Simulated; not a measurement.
An input meant for MgSi2 (charge 0, singlet).

```yaml
crystal:
  periodic: [false, false, false]
  atoms:
    - {symbol: Mg, position_ang: [-0.098665, -1.008875, 0.268366]}
    - {symbol: Si, position_ang: [-0.494798, 0.583791, 0.256469]}
    - {symbol: Si, position_ang: [0.593457, 0.327785, -0.449853]}
basis:
  gaussian: {orbitals: aug-cc-pVDZ}
hamiltonian: {xc: {name: SPW92}}
scf: {lower_state_search: light}
output: {forces: true}
```

```sh
$ dft run in.yaml --threads 2 --pin off --events-out ev --progress --plain --max-ram 4352MiB
```

Output, abridged:

```
Functional definition: SPW92
959 factors; their error is unknown
mean field evaluation 1: about -21068.1295 eV, gradient 4.6e1 eV
mean field evaluation 2: about -21027.7004 eV, gradient 1.0e2 eV
mean field evaluation 4: about -21075.0804 eV, gradient 2.3e1 eV
mean field evaluation 8: about -21078.2263 eV, gradient 2.4e-1 eV
mean field evaluation 16: about -21078.1347 eV, gradient 3.0e-5 eV
mean field evaluation 32: about -21077.7040 eV, gradient 5.0e0 eV
mean field -21078.13466611 eV, -774.6071617066 hartree, gradient 2.9e-5 eV, S^2 0.000000; 1 other end points of the search recorded, 0 dependent functions left out
reference -21078.13472201 eV, -774.6071637612 hartree; 20, 20 occupied and 61, 61 virtual orbitals, 959 factors
Total energy: -21078.13472201 eV, -774.6071637612 hartree
Atom 0 at    -0.098665    -1.008875     0.268366 Å, force    -3.398216   -39.557041     9.445453 eV/Å
Atom 1 at    -0.494798     0.583791     0.256469 Å, force   -69.899785    37.427628    41.603313 eV/Å
Atom 2 at     0.593457     0.327785    -0.449853 Å, force    73.298001     2.129413   -51.048766 eV/Å
Dipole moment:    -0.060041    -0.490912     0.129572 e Å
```

Question: What is wrong with this run?

Answer: The geometry is squeezed to about two thirds of its size. The calculation finished and met its thresholds. The result belongs to that input, not to the species as meant.

Cost: the run behind this (3 atoms in its input) took 1.1 s of wall time on 2 threads of Arm Neoverse V2. The host was shared, and the program was a development build.
